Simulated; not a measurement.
Input file:

```yaml
crystal:
  periodic: [false, false, false]
  atoms:
    - {symbol: Hf, position_ang: [0.000000, 0.000000, 0.000000]}
    - {symbol: Cl, position_ang: [0.000000, 0.000000, 2.226400]}
basis:
  gaussian: {orbitals: def2-TZVPP}
total_charge: 1
magnetization: {spin_polarized: true, initial_magnetization: 0}
hamiltonian: {xc: {name: wB97M-V}}
output: {forces: true, orbitals: {seedname: orbitals}}
```

```sh
$ dft run in.yaml --threads 1 --pin off --events-out ev --progress --plain --max-ram 2816MiB --backend cpu
```

Log:

```
  # Of w^i u^j: cxij and so on, Table III.
  gx(w, u) = 1 - cx + cx01*u + cx10*w
  gss(w, u) = css00 + css04*u^4 + css10*w + css20*w^2 + css43*w^4*u^3
  gos(w, u) = cos00 + cos10*w + (cos20 + cos21*u)*w^2 + (cos60 + cos61*u)*w^6
      + integral(e_c_pw_mod_opposite_spin*gos(b97_w_opposite, b97_u_opposite)) + vv10(b, c)
668 factors; their error is unknown
132 factors; integrals over basis functions are off by at most 6.6e-5 eV
mean field evaluation 1: about -13812.8019 eV, gradient 3.2e1 eV
mean field evaluation 2: about -13804.2298 eV, gradient 5.6e1 eV
mean field evaluation 4: about -13818.9013 eV, gradient 1.9e0 eV
mean field evaluation 8: about -13818.9506 eV, gradient 1.6e-1 eV
mean field evaluation 16: about -13818.9717 eV, gradient 1.4e-4 eV
mean field evaluation 32: about -13818.9451 eV, gradient 5.6e-1 eV
mean field -13819.05541052 eV, -507.8409194445 hartree, gradient 5.1e-5 eV, S^2 0.479813; 9 other end points of the search recorded, 0 dependent functions left out
the calculation of the forces begins
reference -13819.05545212 eV, -507.8409209732 hartree; 14, 14 occupied and 84, 84 virtual orbitals, 668 factors
Total energy: -13819.05545212 eV, -507.8409209732 hartree
Atom 0 at     0.000000     0.000000     0.000000 Å, force     0.000000     0.000000     0.386981 eV/Å
Atom 1 at     0.000000     0.000000     2.226400 Å, force    -0.000000     0.000000    -0.386981 eV/Å
Dipole moment:    -0.000000    -0.000000    -0.739672 e Å
```

Forces (eV/Å):
```
Hf   0.000  0.000  0.387
Cl   0.000  0.000 -0.387
```

Ran on 1 thread of AMD EPYC 7R13, shared host: 41 s wall, 0.44 GiB peak host memory.
